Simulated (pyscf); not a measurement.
Thermochemistry of product channels of :HSi–AsH₂ (SMILES [SiH][AsH2]) [singlet] + SiH₂ (SMILES [SiH2]) [singlet] on the singlet surface, in kcal/mol, from CCSD(T)/def2-TZVPP + ΔMP2(QZVPP) energies (ideal gas, 1 atm, RRHO with modes under 100 cm⁻¹ raised to 100, one conformer, R ln 2 for rigid chiral ones). Optimised with ωB97X-D3(BJ)/def2-SVP in PySCF. MP2 and CC: frozen core, UHF for open shells. ΔMP2 is the change of the MP2 total energy from the triple- to the quadruple-zeta basis.

| products | ΔE | ΔH(298 K) | ΔG(900 K) | ΔG(1200 K) |
|---|---|---|---|---|
| H₂Si=SiH–AsH₂ (SMILES [SiH2]=[SiH][AsH2]) | -58.6 | -55.5 | -23.7 | -13.8 |
| :HSi–AsH–SiH₃ (SMILES [SiH][AsH][SiH3]) [singlet] | -74.0 | -70.3 | -32.9 | -20.8 |

The minimum behind :HSi–AsH–SiH₃ is no open chain: its divalent Si also leans on the SiH₃ group, in contact with that group's Si and one of its H atoms, which closes a bridged ring. Its energies are those of this bridged form. These are energies of the channels, which say nothing of barriers. :HSi–AsH₂ [singlet] lies 16.8 kcal/mol over its isomer H₂Si=AsH, and others may lie lower still (electronic energy, ωB97M-D3(BJ)). H₂Si=SiH–AsH₂ lies 29.4 kcal/mol over its isomer cyclic H₅AsSi₂ (SMILES [SiH2]1[SiH2][AsH]1), and others may lie lower still (electronic energy, ωB97M-D3(BJ)). The CCSD(T) − MP2 part came from the unnamed code, without density fitting, on the same reference. The frozen core leaves the outer d or s,p core shells of the metals and heavy elements correlated in the MP2 and CC values, and def2-TZVPP describes them poorly, which can shift differences by a few kcal/mol. Elements up to Kr have no core potential and no relativistic terms here.
